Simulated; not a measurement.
Two structures of C2H5FO, closed shell, reached by relaxing down either side of one saddle point (PBE0-D4/def2-TZVP). Energies are electronic, without zero-point energy. Basis: def2-TZVPP and def2-QZVPP; cores frozen in the correlated methods. Extrapolation: Hartree–Fock as exp(−7.88 √X), correlation as X^−2.97. First:

O1  (-1.042, -1.098, 0.541)
C2  (0.013, -0.629, -0.260)
H3  (-0.234, -0.674, -1.332)
H4  (0.852, -1.307, -0.086)
C5  (0.442, 0.780, 0.053)
F6  (0.962, 0.872, 1.325)
H7  (1.211, 1.102, -0.658)
H8  (-0.406, 1.473, -0.011)
H9  (-1.799, -0.518, 0.429)
(Å)

Second:

```tsv
atom	x (Å)	y (Å)	z (Å)
O1	-2.1627	-0.2543	0.9128
C2	0.8864	-0.5887	-0.4253
H3	0.4841	-0.9101	-1.3761
H4	1.1355	-1.3330	0.3205
C5	1.0851	0.6978	-0.2117
F6	1.5907	1.1604	0.9304
H7	0.8693	1.4948	-0.9153
H8	-1.2362	-0.1913	0.6576
H9	-2.6520	-0.0755	0.1071
```

**Question.** Which bonds change from the first to the second?

**Answer.** C₂H₅FO (OCCF) → C₂H₃F (C=CF) + H₂O; bonds formed: O1–H8; bonds broken: O1–C2, C5–H8.

**Question.** Give the saddle point's structure and its height above each. (Judge from chemistry; the value comes from the calculation.)

**Answer.** By the calculation: 75.49 kcal/mol above the first and 66.82 kcal/mol above the second (CCSD(T) at an estimated basis limit (MP2 extrapolated from triple and quadruple zeta, plus CCSD(T) − MP2 in triple zeta)).
O1  (-1.307, -0.439, 0.572)
C2  (0.314, -0.577, -0.243)
H3  (-0.005, -0.878, -1.234)
H4  (0.721, -1.362, 0.384)
C5  (0.666, 0.771, -0.026)
F6  (1.536, 1.011, 1.011)
H7  (0.857, 1.426, -0.871)
H8  (-0.722, 0.616, 0.430)
H9  (-2.060, -0.568, -0.023)
(Å)

No T1 diagnostic of these runs exceeds 0.018.

For scale, one of the runs: CCSD(T)/def2-TZVPP, 194 basis functions (an equivalent command: `dft run in.yaml --threads 4`). Hardware: 4 CPU threads, shared host. Wall time 49 s; peak host memory 2.4 GiB.
